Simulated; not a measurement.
Program: an electronic-structure code.

Input file:

```yaml
crystal:
  periodic: [false, false, false]
  atoms:
    - { symbol: Al, position_ang: [0.033185, -0.069984, -0.01538] }
    - { symbol: H, position_ang: [-0.071078, -0.070517, 1.568796] }
    - { symbol: H, position_ang: [1.364176, 0.185929, -0.826473] }
    - { symbol: O, position_ang: [-1.354968, -0.362403, -0.957235] }
    - { symbol: H, position_ang: [-2.213015, -0.529725, -0.561208] }
basis:
  gaussian: { orbitals: def2-mTZVP }
hamiltonian:
  xc: pbe0
  dispersion: d4
md:
  timestep: 0.25
  n_steps: 25
  ensemble: nve
  temperature: 700.0
  initial_velocities: maxwell_boltzmann
  seed: 157696
  friction: 0.01
```

Run as:

```bash
$ dft run input.yaml --threads 1 --pin off --max-ram 2048MiB --backend cpu --events-out ev --progress --plain --runs-dir out
```

Task: What does the program answer?

Result: The input was rejected before any iteration.

```
Error: invalid value for `md.friction`: only applies to ensemble: nvt_langevin or npt_langevin — drop it or switch ensemble
```

Timing: the PBE0-D4/def2-mTZVP dynamics run behind this (5 atoms in its input) lasted 0.02 s of wall time on one thread of Arm Neoverse V2. The host was shared with other jobs. The program was a development build.
